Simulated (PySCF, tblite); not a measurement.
# CH₄O: deprotonation

What do calculations give for the deprotonation of CH₄O (`CO`)?

Programs: tblite 0.8.0 and PySCF 2.14.0, with routines of our own; each step states its level. All values are computed. Atoms count from 0.

## 1. The system as given

6 atoms, charge 0, multiplicity 1; geometry from: start built from the parent or by distance geometry.

## 2. Geometry optimisation with GFN2-xTB

Job settings and geometry (Å):

```
{"job": {"kind": "relax", "xc": "GFN2-xTB", "basis": "xTB"}, "charge": 0, "multiplicity": 1}
C     -0.380800    -0.017100    -0.008100
O      0.874300    -0.419400    -0.419400
H     -0.376200    -0.127200     1.109900
H     -1.120600    -0.649200    -0.530900
H     -0.486800     1.047600    -0.293600
H      1.496300     0.169300     0.098900
```

Launch:

```console
$ OMP_NUM_THREADS=1 python redox_run.py task.json out
```

This one command runs all jobs of the session in turn.

Log:

```text
step      E/eV     max force
  0    -223.66620    2.107
  1    -223.74555    0.814
  2    -223.77462    0.591
  3    -223.81983    0.425
  4    -223.82683    0.355
  5    -223.83480    0.351
  6    -223.83998    0.320
  7    -223.84251    0.132
  8    -223.84318    0.095
  9    -223.84352    0.054
 10    -223.84375    0.052
 11    -223.84388    0.026
 12    -223.84393    0.017
 13    -223.84394    0.011
 14    -223.84395    0.012
 15    -223.84397    0.014
 16    -223.84398    0.014
 17    -223.84400    0.014
 18    -223.84402    0.019
 19    -223.84404    0.022
 20    -223.84406    0.019
 21    -223.84408    0.013
 22    -223.84408    0.004
```

Along the way:

```csv
step,energy from step 0 (eV),largest force (eV/Å)
0,0.0000,2.1069
1,-0.0794,0.8138
2,-0.1084,0.5913
3,-0.1536,0.4254
4,-0.1606,0.3550
5,-0.1686,0.3511
6,-0.1738,0.3197
7,-0.1763,0.1320
8,-0.1770,0.0948
9,-0.1773,0.0537
10,-0.1775,0.0517
11,-0.1777,0.0265
12,-0.1777,0.0168
13,-0.1777,0.0112
14,-0.1778,0.0122
15,-0.1778,0.0144
16,-0.1778,0.0142
17,-0.1778,0.0136
18,-0.1778,0.0188
19,-0.1778,0.0223
20,-0.1779,0.0186
21,-0.1779,0.0127
22,-0.1779,0.0037
```

Close pairs (by a distance rule), those that changed most:

```csv
bond,before (Å),after (Å),change (Å)
O1–H5,1.001,0.963,-0.038
C0–H2,1.123,1.095,-0.028
C0–O1,1.381,1.406,+0.026
C0–H3,1.105,1.088,-0.016
C0–H4,1.107,1.095,-0.012
```

The end geometry stands in the next job.

## 3. Harmonic vibrations with GFN2-xTB

Job settings and geometry (Å):

```
{"job": {"kind": "ir", "xc": "GFN2-xTB", "basis": "xTB"}, "charge": 0, "multiplicity": 1}
C     -0.361582     0.001303     0.009787
O      0.915042    -0.416828    -0.405979
H     -0.494236    -0.115248     1.090892
H     -1.078634    -0.635993    -0.504234
H     -0.555053     1.044530    -0.262466
H      1.580708     0.126217     0.028851
```

Log:

```text
mode    cm-1     km/mol
  1     373.6    152.29
  2    1030.9     86.43
  3    1091.3     25.84
  4    1140.2      2.85
  5    1314.6     67.99
  6    1416.5      3.39
  7    1485.2      4.70
  8    1489.7      1.38
  9    2919.4     68.14
 10    2938.9     54.81
 11    3034.2     17.68
 12    3558.7      7.80
ZPE 130.353  H(298)-E 141.433  G(298)-E 70.778 kJ/mol  S 236.98 J/(mol K)
```

The strongest bands and the atoms that carry them (share of the mass-weighted mode):

```csv
cm⁻¹,km/mol,atoms
374,152.3,H5 74 %
1031,86.4,"H3 36 %, H5 25 %, O1 13 %, C0 11 %"
1091,25.8,"C0 45 %, O1 33 %, H5 11 %"
1315,68.0,"H5 54 %, C0 13 %, H3 13 %, O1 11 %"
2919,68.1,"H2 46 %, H4 45 %"
2939,54.8,"H4 49 %, H2 47 %"
3034,17.7,H3 93 %
3559,7.8,H5 94 %
```

## 4. Relaxing the molecule at PBE0-D3(BJ)/ma-def2-SVP

The job, as its differences from that of step 3:

```diff
@@ -1,2 +1,2 @@
-{"job": {"kind": "ir", "xc": "GFN2-xTB", "basis": "xTB"}, "charge": 0, "multiplicity": 1}
+{"job": {"xc": "PBE0", "basis": "ma-def2-SVP", "d3": "d3bj", "grid": 1, "kind": "geom"}, "charge": 0, "multiplicity": 1}
 C     -0.361582     0.001303     0.009787
```

Log:

```text
step   0  E = -115.51036804  max force = 0.011458
step   1  E = -115.51068068  max force = 0.001708
step   2  E = -115.51068512  max force = 0.000068
optimisation converged
```

Run time: 1.8 s. Hardware: 1 thread of Arm Neoverse V1, shared host.

Along the way:

```csv
step,energy from step 0 (eV),largest force component (eV/Å)
0,0.0000,0.5892
1,-0.0085,0.0878
2,-0.0086,0.0035
```

Close pairs (by a distance rule), those that changed most:

```csv
bond,before (Å),after (Å),change (Å)
C0–H3,1.088,1.099,+0.011
C0–H4,1.095,1.106,+0.011
C0–H2,1.095,1.106,+0.011
C0–O1,1.406,1.402,-0.004
O1–H5,0.963,0.961,-0.002
```

The final coordinates are the input of the step that follows.

```csv
at the end point,value
point group (found at 0.08 Å tolerance),Cs
"rotational constants (GHz, main isotopes)","127.5, 25.134, 24.264"
dipole moment (D),1.87
```

## 5. Harmonic vibrations (CH₄O): PBE0-D3(BJ)/ma-def2-SVP

Job settings and geometry (Å):

```
{"job": {"xc": "PBE0", "basis": "ma-def2-SVP", "d3": "d3bj", "grid": 2, "kind": "hessian"}, "charge": 0, "multiplicity": 1}
C     -0.350199    -0.003326     0.009010
O      0.924793    -0.405149    -0.414797
H     -0.496445    -0.128330     1.098254
H     -1.083951    -0.641967    -0.502974
H     -0.575176     1.046958    -0.255025
H      1.589747     0.134921     0.020534
```

Log:

```text
coarse grid: 4656 points
cycle   1  E = -115.4357299327  dE =  5.042e-02  |g| = 5.259e-01  |ddm| = 2.116e+00
cycle   2  E = -115.3724185338  dE =  6.331e-02  |g| = 7.856e-01  |ddm| = 1.027e+00
cycle   3  E = -115.4893743431  dE = -1.170e-01  |g| = 4.010e-02  |ddm| = 6.068e-01
cycle   4  E = -115.4896592390  dE = -2.849e-04  |g| = 1.187e-02  |ddm| = 3.432e-02
cycle   5  E = -115.4896899739  dE = -3.073e-05  |g| = 4.333e-03  |ddm| = 1.321e-02
cycle   6  E = -115.4896943701  dE = -4.396e-06  |g| = 2.294e-04  |ddm| = 3.406e-03
final grid: 43904 points
cycle   7  E = -115.5106606868  dE = -9.016e-06  |g| = 6.779e-03  |ddm| = 1.401e-02
cycle   8  E = -115.5106535749  dE =  7.112e-06  |g| = 9.189e-03  |ddm| = 1.050e-02
cycle   9  E = -115.5106699907  dE = -1.642e-05  |g| = 7.209e-04  |ddm| = 6.124e-03
cycle  10  E = -115.5106701061  dE = -1.154e-07  |g| = 5.925e-05  |ddm| = 6.125e-04
cycle  11  E = -115.5106701069  dE = -7.584e-10  |g| = 8.073e-06  |ddm| = 5.784e-05
cycle  12  E = -115.5106701069  dE = -1.339e-11  |g| = 6.861e-07  |ddm| = 1.087e-05
converged SCF energy = -115.5106701069

mode    cm-1
  1     321.7
  2    1061.7
  3    1126.2
  4    1175.4
  5    1344.2
  6    1467.4
  7    1471.1
  8    1487.4
  9    3010.0
 10    3081.3
 11    3157.3
 12    3911.3
ZPE 135.268  H(298)-E 146.468  G(298)-E 75.542 kJ/mol  S 237.89 J/(mol K)
```

Run time: 14 s. Hardware: 1 thread of Arm Neoverse V1, shared host; peak memory 0.68 GiB.

Zero-point energy 135.27 kJ/mol (xTB gave 130.35).

## 6. Single point (CH4O): M06-2X/ma-def2-TZVP

Geometry: PBE0-D3(BJ)/ma-def2-SVP.

Job settings and geometry (Å):

```
{"job": {"kind": "sp", "xc": "M06-2X", "basis": "ma-def2-TZVP", "grid": 3}, "charge": 0, "multiplicity": 1}
C     -0.350199    -0.003326     0.009010
O      0.924793    -0.405149    -0.414797
H     -0.496445    -0.128330     1.098254
H     -1.083951    -0.641967    -0.502974
H     -0.575176     1.046958    -0.255025
H      1.589747     0.134921     0.020534
```

Log:

```text
coarse grid: 20248 points
cycle   1  E = -115.6652822523  dE =  8.605e-02  |g| = 5.236e-01  |ddm| = 1.439e+00
cycle   2  E = -115.6498697568  dE =  1.541e-02  |g| = 6.276e-01  |ddm| = 6.201e-01
cycle   3  E = -115.7155694430  dE = -6.570e-02  |g| = 3.258e-02  |ddm| = 3.160e-01
cycle   4  E = -115.7157559965  dE = -1.866e-04  |g| = 6.582e-03  |ddm| = 2.108e-02
cycle   5  E = -115.7157651685  dE = -9.172e-06  |g| = 1.954e-03  |ddm| = 6.857e-03
final grid: 67432 points
cycle   6  E = -115.7159992728  dE = -3.017e-06  |g| = 1.930e-03  |ddm| = 5.436e-03
cycle   7  E = -115.7159994812  dE = -2.084e-07  |g| = 1.700e-03  |ddm| = 1.957e-03
cycle   8  E = -115.7160001206  dE = -6.394e-07  |g| = 1.131e-04  |ddm| = 8.659e-04
cycle   9  E = -115.7160001222  dE = -1.628e-09  |g| = 6.613e-05  |ddm| = 8.523e-05
converged SCF energy = -115.7160001222
```

It took 3.4 s on 1 thread of Arm Neoverse V1, shared host.

Orbitals, density, ELF and potential are computed afterwards from the orbital file.

Frontier orbitals at M06-2X/ma-def2-TZVP, with the share of their density that lies nearest to each atom:

```csv
orbital,energy (eV),lies on
HOMO,-9.65,"O1 61 %; H2, H4 about 13 % each; H5 6 %"
LUMO,0.05,"H5 37 %; H2, H4 about 23 % each; O1 7 %"
```

ELF in a plane through or near 4 of the atoms.

Ten even steps from '0' (0.00) to '9' (1.00):
```
0000000000000000000000000000
0000000000000000000000000000
0000000000000000000000000000
0000000000000000000000000000
0000000023331001688620000000
0000000246663004999972000000
0000001368886218999996100000
0000001368877439999997100000
0000001466237747999974000000
0000014788558733687631000000
0000047999855532342100000000
0000047999632455531000000000
0000026775100355421000000000
0000002441000133210000000000
0000000000000001000000000000
0000000000000000000000000000
0000000000000000000000000000
0000000000000000000000000000
0000000000000000000000000000
0000000000000000000000000000
```
The map spans 8.4 Å across and 6.9 Å up, centred on the molecule. Atoms in the plane (x, y in Å): C0 (0.4, 0.0), O1 (-0.9, 0.5), H3 (1.1, 0.9), H5 (-1.6, -0.2).

On the surface of density 0.002 e/bohr³ the electrostatic potential runs from -1.66 V near O1 to 2.28 V near H5.

## 7. Geometry optimisation with GFN2-xTB

This step treats CH₃O−, `C[O-]`.

Job settings and geometry (Å):

```
{"job": {"kind": "relax", "xc": "GFN2-xTB", "basis": "xTB"}, "charge": -1, "multiplicity": 1}
C     -0.334000    -0.009400     0.003700
O      0.914100    -0.396500    -0.437800
H     -0.479000    -0.135900     1.101400
H     -1.086400    -0.627300    -0.523600
H     -0.578400     1.043100    -0.243700
```

Log:

```text
step      E/eV     max force
  0    -214.03436    2.907
  1    -214.15752    1.126
  2    -214.18459    0.799
  3    -214.19331    0.356
  4    -214.19690    0.136
  5    -214.19761    0.105
  6    -214.19839    0.062
  7    -214.19848    0.022
  8    -214.19850    0.020
  9    -214.19852    0.013
 10    -214.19853    0.008
```

Step by step:

```csv
step,energy from step 0 (eV),largest force (eV/Å)
0,0.0000,2.9072
1,-0.1232,1.1261
2,-0.1502,0.7987
3,-0.1590,0.3565
4,-0.1625,0.1365
5,-0.1633,0.1050
6,-0.1640,0.0621
7,-0.1641,0.0217
8,-0.1641,0.0195
9,-0.1642,0.0134
10,-0.1642,0.0079
```

Distances of close pairs at the start and the end, largest changes first:

```csv
bond,before (Å),after (Å),change (Å)
C0–O1,1.379,1.293,-0.086
C0–H3,1.107,1.156,+0.049
C0–H4,1.108,1.157,+0.048
C0–H2,1.114,1.157,+0.042
```

The end geometry stands in the next job.

## 8. Harmonic vibrations with GFN2-xTB

Job settings and geometry (Å):

```
{"job": {"kind": "ir", "xc": "GFN2-xTB", "basis": "xTB"}, "charge": -1, "multiplicity": 1}
C     -0.273339    -0.036471    -0.032750
O      0.916527    -0.371532    -0.413532
H     -0.487252    -0.142313     1.099041
H     -1.140758    -0.634840    -0.509047
H     -0.578912     1.059047    -0.243615
```

Log:

```text
mode    cm-1     km/mol
  1    1181.6     67.00
  2    1181.8     66.90
  3    1209.5    552.21
  4    1486.9    167.01
  5    1487.7    166.43
  6    1506.7    254.58
  7    2068.5    635.78
  8    2070.1    636.18
  9    2369.4    496.67
ZPE 87.102  H(298)-E 97.197  G(298)-E 31.476 kJ/mol  S 220.43 J/(mol K)
```

The strongest bands and the atoms that carry them (share of the mass-weighted mode):

```csv
cm⁻¹,km/mol,atoms
1182,67.0,"H4 37 %, C0 25 %, H2 20 %, H3 12 %"
1210,552.2,"C0 54 %, O1 44 %"
1487,167.0,"H3 42 %, H2 27 %, H4 25 %"
1488,166.4,"H4 38 %, H2 35 %, H3 21 %"
1507,254.6,"H4 30 %, H2 30 %, H3 30 %"
2068,635.8,"H4 50 %, H2 40 %"
2070,636.2,"H3 57 %, H2 24 %, H4 15 %"
2369,496.7,"H3 33 %, H2 33 %, H4 33 %"
```

## 9. Optimising the geometry at PBE0-D3(BJ)/ma-def2-SVP

This step treats CH₃O−, `C[O-]`.

Job settings and geometry (Å):

```
{"job": {"xc": "PBE0", "basis": "ma-def2-SVP", "d3": "d3bj", "grid": 1, "kind": "geom"}, "charge": -1, "multiplicity": 1}
C     -0.273339    -0.036471    -0.032750
O      0.916527    -0.371532    -0.413532
H     -0.487252    -0.142313     1.099041
H     -1.140758    -0.634840    -0.509047
H     -0.578912     1.059047    -0.243615
```

Log:

```text
step   0  E = -114.89003478  max force = 0.022946
step   1  E = -114.89074140  max force = 0.004653
step   2  E = -114.89077649  max force = 0.000549
step   3  E = -114.89077753  max force = 0.000059
optimisation converged
```

Run time: 1.8 s. Hardware: 1 thread of Arm Neoverse V1, shared host.

The steps of the relaxation:

```csv
step,energy from step 0 (eV),largest force component (eV/Å)
0,0.0000,1.1799
1,-0.0192,0.2393
2,-0.0202,0.0282
3,-0.0202,0.0030
```

Close pairs (by a distance rule), those that changed most:

```csv
bond,before (Å),after (Å),change (Å)
C0–O1,1.293,1.320,+0.027
C0–H2,1.157,1.149,-0.008
C0–H4,1.157,1.149,-0.008
C0–H3,1.156,1.149,-0.007
```

The next job starts from the end point, and lists it.

```csv
at the end point,value
point group (found at 0.08 Å tolerance),C3v
"rotational constants (GHz, main isotopes)","157.6, 28.217, 28.216"
```

## 10. Harmonic vibrations (CH₃O−, C[O-], multiplicity 1): PBE0-D3(BJ)/ma-def2-SVP

Job settings and geometry (Å):

```
{"job": {"xc": "PBE0", "basis": "ma-def2-SVP", "d3": "d3bj", "grid": 2, "kind": "hessian"}, "charge": -1, "multiplicity": 1}
C     -0.274508    -0.036303    -0.032114
O      0.939050    -0.391768    -0.411333
H     -0.372437     0.386228     1.031932
H     -1.070957    -0.864551    -0.031292
H     -0.784830     0.780983    -0.658228
```

Log:

```text
coarse grid: 4032 points
cycle   1  E = -114.6841113336  dE =  1.054e-01  |g| = 8.832e-01  |ddm| = 1.992e+00
cycle   2  E = -110.4704156372  dE =  4.214e+00  |g| = 2.855e+00  |ddm| = 1.468e+01
cycle   3  E = -114.8333960580  dE = -4.363e+00  |g| = 3.564e-01  |ddm| = 1.465e+01
cycle   4  E = -114.8688041659  dE = -3.541e-02  |g| = 4.976e-02  |ddm| = 5.977e-01
cycle   5  E = -114.8693862820  dE = -5.821e-04  |g| = 1.816e-02  |ddm| = 1.109e-01
cycle   6  E = -114.8694614824  dE = -7.520e-05  |g| = 7.290e-03  |ddm| = 2.162e-02
cycle   7  E = -114.8694721594  dE = -1.068e-05  |g| = 1.494e-03  |ddm| = 5.838e-03
cycle   8  E = -114.8694727036  dE = -5.441e-07  |g| = 1.223e-04  |ddm| = 1.465e-03
final grid: 38536 points
cycle   9  E = -114.8907596102  dE = -7.182e-07  |g| = 7.361e-03  |ddm| = 1.174e-02
cycle  10  E = -114.8907378856  dE =  2.172e-05  |g| = 1.292e-02  |ddm| = 1.662e-02
cycle  11  E = -114.8907696212  dE = -3.174e-05  |g| = 9.475e-04  |ddm| = 1.220e-02
cycle  12  E = -114.8907698510  dE = -2.298e-07  |g| = 7.437e-05  |ddm| = 1.022e-03
cycle  13  E = -114.8907698524  dE = -1.429e-09  |g| = 9.086e-06  |ddm| = 1.303e-04
cycle  14  E = -114.8907698524  dE = -3.567e-11  |g| = 1.024e-06  |ddm| = 4.109e-05
converged SCF energy = -114.8907698524

mode    cm-1
  1    1176.6
  2    1176.6
  3    1233.1
  4    1411.8
  5    1411.8
  6    1475.3
  7    2483.5
  8    2483.8
  9    2601.6
ZPE 92.436  H(298)-E 102.539  G(298)-E 36.754 kJ/mol  S 220.65 J/(mol K)
```

Run time: 10 s. Hardware: 1 thread of Arm Neoverse V1, shared host; peak memory 0.72 GiB.

Zero-point energy 92.44 kJ/mol (xTB gave 87.10).

## 11. Single point (CH₃O−, C[O-], multiplicity 1): M06-2X/ma-def2-TZVP

Geometry: PBE0-D3(BJ)/ma-def2-SVP.

Job settings and geometry (Å):

```
{"job": {"kind": "sp", "xc": "M06-2X", "basis": "ma-def2-TZVP", "grid": 3}, "charge": -1, "multiplicity": 1}
C     -0.274508    -0.036303    -0.032114
O      0.939050    -0.391768    -0.411333
H     -0.372437     0.386228     1.031932
H     -1.070957    -0.864551    -0.031292
H     -0.784830     0.780983    -0.658228
```

Log:

```text
coarse grid: 17776 points
cycle   1  E = -114.9236306522  dE =  1.005e-01  |g| = 8.767e-01  |ddm| = 1.387e+00
cycle   2  E = -111.0089561965  dE =  3.915e+00  |g| = 2.794e+00  |ddm| = 2.222e+01
cycle   3  E = -115.0486988341  dE = -4.040e+00  |g| = 3.984e-01  |ddm| = 2.220e+01
cycle   4  E = -115.0891035880  dE = -4.040e-02  |g| = 1.559e-01  |ddm| = 4.841e-01
cycle   5  E = -115.0937872338  dE = -4.684e-03  |g| = 3.770e-02  |ddm| = 1.572e-01
cycle   6  E = -115.0941253710  dE = -3.381e-04  |g| = 1.048e-02  |ddm| = 5.596e-02
cycle   7  E = -115.0941505238  dE = -2.515e-05  |g| = 2.763e-03  |ddm| = 1.092e-02
cycle   8  E = -115.0941522259  dE = -1.702e-06  |g| = 6.480e-04  |ddm| = 3.856e-03
final grid: 57624 points
cycle   9  E = -115.0945861308  dE = -2.439e-06  |g| = 1.847e-03  |ddm| = 6.034e-03
cycle  10  E = -115.0945856582  dE =  4.727e-07  |g| = 2.541e-03  |ddm| = 4.015e-03
cycle  11  E = -115.0945868885  dE = -1.230e-06  |g| = 2.405e-04  |ddm| = 2.132e-03
cycle  12  E = -115.0945869008  dE = -1.229e-08  |g| = 7.688e-05  |ddm| = 2.037e-04
cycle  13  E = -115.0945869029  dE = -2.063e-09  |g| = 1.175e-05  |ddm| = 1.662e-04
converged SCF energy = -115.0945869029
```

Run time: 3.1 s. Hardware: 1 thread of Arm Neoverse V1, shared host.

(Continued in part 2 of 3.)
